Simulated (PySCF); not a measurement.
# EPR parameters of C6H9

Compound: C₆H₉ (doublet state).
Geometry (GFN2-xTB, Å), atoms numbered from 1 in this order:
```xyz
15
C6H9 angstrom
C      2.432   -0.722   -0.485
C      1.884    0.340    0.175
C      0.536    0.610    0.365
C     -0.572   -0.198   -0.111
C     -1.837   -0.293    0.721
C     -1.855    0.481   -0.550
H      3.498   -0.828   -0.569
H      1.833   -1.487   -0.944
H      2.573    1.059    0.604
H      0.269    1.501    0.915
H     -0.297   -1.089   -0.659
H     -2.340   -1.247    0.758
H     -1.863    0.253    1.651
H     -1.894    1.558   -0.490
H     -2.370    0.070   -1.404
```

The hyperfine couplings belong to this conformer and change with its torsions.

The species is `C1C(/C=C\[CH2])C1` [radical].

Computed, not measured: UKS B3LYP, pcH-1 on C H, non-relativistic, mean-field spin-orbit, GIAO in PySCF 2.14.0. Geometry: GFN2-xTB, one conformer, isolated molecule. A GFN2-xTB geometry isn't a minimum of the functional, and hyperfine couplings can be far from their values at a DFT geometry. Stability of the SCF solution: not tested. ⟨S²⟩ is 0.774 where a pure state has 0.75.

| Property | Result |
| --- | --- |
| g1, g2, g3 | 2.00218, 2.00277, 2.00286 |
| g_iso | 2.00260 |
| Form of g | close to axial: the two nearest values differ by 14 % of g3 − g1 |
| ⟨S²⟩ | 0.7738 (exact 0.7500) |
| α and β electrons | 23, 22 |

Hyperfine couplings atom by atom, in MHz; T1 to T3 are the principal values of the dipolar part; ρ(0) is the spin density at the nucleus:

```
atom  isotope  a_iso     T1     T2     T3  Mulliken spin population  ρ(0) (bohr⁻³)
  C1      13C   51.1  -48.5  -46.8   95.2                      0.65         0.0455
  C2      13C  -46.3  -26.9   10.2   16.7                     -0.25        -0.0412
  C3      13C   54.3  -51.1  -49.3  100.4                      0.65         0.0483
  C4      13C  -23.7   -1.3   -0.3    1.5                     -0.06        -0.0211
  C5      13C   29.2   -5.2   -5.2   10.4                      0.04         0.0260
  C6      13C   29.4   -5.3   -5.2   10.5                      0.04         0.0262
  H7       1H  -39.4  -23.7   -0.2   23.9                     -0.03        -0.0088
  H8       1H  -37.6  -20.7   -1.1   21.8                     -0.03        -0.0084
  H9       1H   11.1   -5.0   -1.5    6.6                      0.01         0.0025
 H10       1H  -40.1  -24.0   -0.7   24.7                     -0.03        -0.0090
 H11       1H    0.9   -3.5   -0.4    3.9                      0.00         0.0002
 H12       1H    6.6   -3.0   -0.9    3.9                      0.00         0.0015
 H13       1H   -3.6   -3.8   -1.0    4.8                      0.00        -0.0008
 H14       1H   -3.6   -3.8   -1.0    4.8                      0.00        -0.0008
 H15       1H    6.6   -3.0   -0.9    3.9                      0.00         0.0015
```

The largest Mulliken spin populations are on C3 (+0.65), C1 (+0.65), C2 (-0.25) and C4 (-0.06). The positive populations add up to 1.40 and the negative ones to -0.40, together 2S = 1. The angles at C3 add up to 360.0°, so it is planar; its axial dipolar tensor and the negative coupling of its proton fit spin in a p orbital normal to that plane.

Axes: g2 points within 10° of the C3–C4 bond and g3 points within 8° of the C1–C2 bond.

Under fast tumbling the dipolar parts average out, and these isotropic splittings remain (the largest six): 1 × 1H (H10, I = 1/2, 2 lines) with 1.43 mT, 1 × 1H (H7, I = 1/2, 2 lines) with 1.41 mT, 1 × 1H (H8, I = 1/2, 2 lines) with 1.34 mT, 1 × 1H (H9, I = 1/2, 2 lines) with 0.40 mT, 2 × 1H (H12/H15, I = 1/2, 3 lines) with 0.24 mT and 2 × 1H (H13/H14, I = 1/2, 3 lines) with 0.13 mT.

H7 and H8 aren't averaged: C1 is flat or nearly so (angle sum 360°), and its turn about the short C1–C2 bond (1.36 Å) is taken as slow.

The 13C coupling of C3 (54.3 MHz) shows only in satellite lines or after enrichment, since that isotope makes up about 1.07 % of natural carbon.

The run took 32 s wall (with the writing of density and orbital grids) on one thread of an AMD EPYC 7B13, on a shared host, and the process peaked at 0.87 GiB of memory.
